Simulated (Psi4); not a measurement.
**CH2N (SMILES [H]/[C]=N\[H]) at UB3LYP/aug-cc-pVDZ (sweep point 8)**

Aim: the vertical ionisation energy of CH2N at UB3LYP/aug-cc-pVDZ (sweep point 8), from 2 runs. 

Program for the calculation: Psi4 1.11.

4 further runs of the same task are left out: 4 set aside as unsound or not needed.

### 1 Starting point

CH2N: 4 atoms, total charge 0, spin state doublet. As SMILES, `[H]/[C]=N\[H]`. The coordinates come from a GFN2-xTB relaxation.

Bond lengths: C1–N2 1.210 Å, C1–H3 1.081 Å, N2–H4 1.023 Å. Angles: C1–N2–H4 130.6°, N2–C1–H3 137.7°.

### 2 The energy at UB3LYP/aug-cc-pVDZ (sweep point 8)

File job.in:

```
memory 1600 mb

molecule system {
  0 2
  C      0.385180    -0.232320     0.515520
  N      0.247250     0.607200    -0.344340
  H     -0.141410    -1.107130     0.869550
  H     -0.491010     0.732250    -1.040720
  symmetry c1
}

set {
  reference uks
  puream true
  scf_type pk
  dft_radial_points 250
  dft_spherical_points 1202
  maxiter 150
}

e, wfn = energy('b3lyp/aug-cc-pVDZ', return_wfn=True)
print_variables()
```

Started as:

```
$ psi4 -i job.in -o job.out -n 1
```

job.out:

```text
[...]
  Running in c1 symmetry.
[...]
  Nuclear repulsion =   28.430504318920644
[...]
  Multiplicity = 2
[...]
  Nalpha       = 8
  Nbeta        = 7
[...]
    Number of basis functions: 64
[...]
   @UKS iter   1:   -93.77470084132716   -3.14144e-01   9.94373e-03 DIIS/ADIIS
[...]
   @UKS iter  10:   -93.97499783639769   -1.67607e-08   2.57537e-07 DIIS
[...]
   @S^2 Observed:                7.543179300E-01
[...]
    Orbital Energies [Eh]
    ---------------------
    Alpha Occupied:
       1A    -14.361278     2A    -10.247496     3A     -0.938139
       4A     -0.631012     5A     -0.543986     6A     -0.378183
       7A     -0.366812     8A     -0.200140
    Alpha Virtual:
       9A     -0.028187    10A     -0.010918    11A      0.011196
      12A      0.051903    13A      0.061867    14A      0.070665
      15A      0.105177    16A      0.117377    17A      0.125528
      18A      0.141645    19A      0.170010    20A      0.234090
      21A      0.245417    22A      0.272039    23A      0.278316
      24A      0.302400    25A      0.335589    26A      0.385197
[...]
  @UKS Final Energy:   -93.97499783639769
   => Energetics <=
    Nuclear Repulsion Energy =             28.4305043189206437
    One-Electron Energy =                -182.2321887288489393
    Two-Electron Energy =                  70.3399551291556975
    DFT Exchange-Correlation Energy =     -10.5132685556250856
    Empirical Dispersion Energy =           0.0000000000000000
    VV10 Nonlocal Energy =                  0.0000000000000000
    Total Energy =                        -93.9749978363976908
[...]
 Multipole Moments:
 ------------------------------------------------------------------------------------
     Multipole            Electronic (a.u.)      Nuclear  (a.u.)        Total (a.u.)
 ------------------------------------------------------------------------------------
 L = 1.  Multiply by 2.5417464519 to convert [e a0] to [Debye]
 Dipole X            :          0.4201905           -1.0911576           -0.6709671
 Dipole Y            :          0.3318221           -0.7097877           -0.3779656
 Dipole Z            :          0.0411261           -0.2391026           -0.1979765
 Magnitude           :                                                    0.7951412
[...]
```

It took 49 s on 1 thread of Intel Xeon Platinum 8375C at 2.90GHz (Ice Lake), shared host; peak memory 1.1 GiB.

### 3 The singlet cation, same level

File job.in:

```
memory 1600 MB

molecule {
  1 1
  C      0.385180    -0.232320     0.515520
  N      0.247250     0.607200    -0.344340
  H     -0.141410    -1.107130     0.869550
  H     -0.491010     0.732250    -1.040720
  units angstrom
  symmetry c1
}

set globals {
  basis                aug-cc-pVDZ
  puream               true
  scf_type             pk
  dft_radial_points    250
  dft_spherical_points 1202
}

e_tot, wfn = energy('b3lyp', return_wfn=True)
```

Started as:

```
$ psi4 -i job.in -o job.out -n 1
```

job.out:

```text
[...]
  Running in c1 symmetry.
[...]
  Nuclear repulsion =   28.430504318920644
[...]
  Multiplicity = 1
[...]
  Nalpha       = 7
  Nbeta        = 7
[...]
    Number of basis functions: 64
[...]
   @RKS iter   1:   -93.55732941209595   -9.67730e-02   7.69112e-03 DIIS/ADIIS
[...]
   @RKS iter   8:   -93.65738099204118   -1.75371e-08   1.68524e-07 DIIS
[...]
    Orbital Energies [Eh]
    ---------------------
    Doubly Occupied:
       1A    -14.724295     2A    -10.632407     3A     -1.275191
       4A     -0.951847     5A     -0.871629     6A     -0.693978
       7A     -0.692631
[...]
  @RKS Final Energy:   -93.65738099204118
   => Energetics <=
    Nuclear Repulsion Energy =             28.4305043189206437
    One-Electron Energy =                -177.1411797491330731
    Two-Electron Energy =                  65.2666649308452520
    DFT Exchange-Correlation Energy =     -10.2133704926739970
    Empirical Dispersion Energy =           0.0000000000000000
    VV10 Nonlocal Energy =                  0.0000000000000000
    Total Energy =                        -93.6573809920411833
[...]
 Multipole Moments:
 ------------------------------------------------------------------------------------
     Multipole            Electronic (a.u.)      Nuclear  (a.u.)        Total (a.u.)
 ------------------------------------------------------------------------------------
 L = 1.  Multiply by 2.5417464519 to convert [e a0] to [Debye]
 Dipole X            :          0.4880751           -1.0911576           -0.6030825
 Dipole Y            :          0.1090018           -0.7097877           -0.6007860
 Dipole Z            :          0.2940876           -0.2391026            0.0549850
 Magnitude           :                                                    0.8530390
[...]
```

Run time: 26 s. Hardware: 1 thread of Intel Xeon Platinum 8375C at 2.90GHz (Ice Lake), shared host; peak memory 1.1 GiB.

### 4 Results

Level: UB3LYP/aug-cc-pVDZ (sweep point 8).

```
                                          quantity         value
                        doublet CH2N: total energy  -93.97500 Eh
                       doublet CH2N: dipole moment        2.02 D
  doublet CH2N: HOMO energy (highest over α and β)      -5.45 eV
   doublet CH2N: LUMO energy (lowest over α and β)      -1.90 eV
                                doublet CH2N: ⟨S²⟩         0.754
                      singlet cation: total energy  -93.65738 Eh
                       singlet cation: HOMO energy     -18.85 eV
                       singlet cation: LUMO energy     -11.85 eV
                     singlet cation: HOMO–LUMO gap       7.00 eV
vertical ionisation energy (to the singlet cation)      8.643 eV
```

In words: The vertical ionisation energy comes to 8.64 eV (834 kJ/mol). Only the singlet of the ionised species was computed; a triplet could lie lower.
